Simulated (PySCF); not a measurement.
Gas-phase reaction: C₅H₆ (cyclopentadiene) + C₄H₆ (butadiene) = 3 C₃H₄ (allene)

Energies from PySCF (xtb for GFN2), thermal terms from the rigid-rotor harmonic-oscillator model, ideal gas at 1 bar. Table values come from the NASA 1993 polynomials. † marks an energy on the PBE0/def2-TZVP geometry and frequencies; other levels use their own. MP2 freezes the core. All species are closed-shell singlets. MP2 isn't extrapolated to the basis-set limit; its ΔH°(298 K) is 369.2 kJ in def2-SVP and 352.5 kJ in def2-TZVPP. The harmonic model lacks anharmonicity and excited electronic states, which grow with temperature; levels with a mode under 35 cm⁻¹ are left out. Internal rotation in C₄H₆ (butadiene) is treated as a harmonic vibration of one conformer, which makes the entropy rough. The table's entry may be an old estimate for C₅H₆ (cyclopentadiene) (not checked at source). Warning, point group unlike the PBE0 one: C₅H₆ (cyclopentadiene) (GFN2-xTB).

log10 K (1 bar standard state):

```
T (K)  table  GFN2-xTB  HF/def2-TZVP†  MP2/def2-TZVPP†  PBE/def2-SVP  PBE/def2-TZVP†
-----  -----  --------  -------------  ---------------  ------------  --------------
600    -19.2     -21.1          -15.3            -21.2         -18.4           -15.9
1000    -7.7      -8.8           -5.3             -8.8          -7.1            -5.7
1200    -4.9      -5.7           -2.8             -5.8          -4.3            -3.1
1600    -1.4      -2.0            0.2             -2.0          -0.8             0.0
2000     0.6       0.3            2.0              0.3           1.2             1.9
```
Ten kJ in ΔG° is worth 0.87 decades in K at 600 K and 0.26 at 2000 K.
